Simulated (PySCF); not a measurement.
Bond stretch in C2H6, SMILES CC, singlet. The C1–C5 bond (C1 also carries H, H, H; C5 carries H, H, H) is varied alone, starting from the PBE0/def2-TZVP optimised geometry.

- RMP2/6-31G* = restricted MP2 (frozen core)/6-31G*, spherical d (PySCF)
- UCCSD(T) = PySCF with CCSD(T) on UHF/cc-pVDZ, 2 core orbitals frozen
- UMP2/6-31G* = unrestricted MP2 (frozen core)/6-31G*, spherical d in PySCF
- RHF/cc-pVDZ (PySCF)
- UKS-B3LYP/6-31G* = unrestricted B3LYP/6-31G*, spherical d (PySCF)

Energies are in kJ/mol, each relative to the lowest point of its own curve near equilibrium.

```tsv
R / Å	RMP2/6-31G*	UCCSD(T)	UMP2/6-31G*	RHF	UKS-B3LYP/6-31G*
1.20	287.1	299.5	287.1	291.2	277.7
1.30	113.0	120.6	113.0	114.4	110.6
1.36	54.3	59.6	54.3	54.8	53.9
1.42	19.7	22.9	19.7	19.8	20.2
1.46	7.0	8.9	7.0	7.0	7.6
1.52	0.0	0.0	0.0	0.0	0.0
1.57	2.7	1.2	2.7	2.9	1.8
1.59	5.6	3.5	5.6	5.9	4.2
1.67	24.7	20.1	24.7	25.5	20.9
1.75	52.6	45.4	52.6	54.3	46.1
1.87	103.9	92.3	103.9	107.0	92.9
2.05	188.2	168.4	188.2	194.4	170.6
2.30	300.0	271.0	352.1	313.9	275.4
2.52	384.0	346.7	421.8	409.2	356.1
2.75	454.9	405.4	454.9	496.6	412.8
3.04	519.8	443.0	472.9	590.1	447.2
3.36	562.9	456.8	480.5	674.5	463.6
3.70	580.0	461.2	483.7	747.0	471.0
4.10	567.7	462.9	485.2	814.4	—
4.59	518.3	463.7	485.9	874.3	—
5.35	408.4	464.0	486.0	928.6	—
```

At the longest distance, 5.35 Å, RHF lies highest above its minimum (928.6 kJ/mol) and RMP2/6-31G* lowest (408.4 kJ/mol).

The RMP2/6-31G* curve passes through a maximum at 3.70 Å and then falls by 171.6 kJ/mol up to the last usable point.

Dashes: no converged value, or the column stops at the first point that the program doubted or that broke a chosen test of continuity, which isn't proof of a fault.

The restricted form behind RMP2/6-31G*, RHF keeps the bonding electrons paired and can't separate into open-shell fragments. The unrestricted determinant behind UCCSD(T), UMP2/6-31G* is spin-contaminated at 2.30 to 5.35 Å (<S²> up to 1.0, against 0.00 for a pure singlet). The unrestricted solution behind UKS-B3LYP/6-31G* changes between 3.70 and 4.10 Å, which can leave a kink. The unrestricted determinant behind UKS-B3LYP/6-31G* is spin-contaminated at 2.75 to 3.70 Å (<S²> up to 1.0, against 0.00 for a pure singlet).
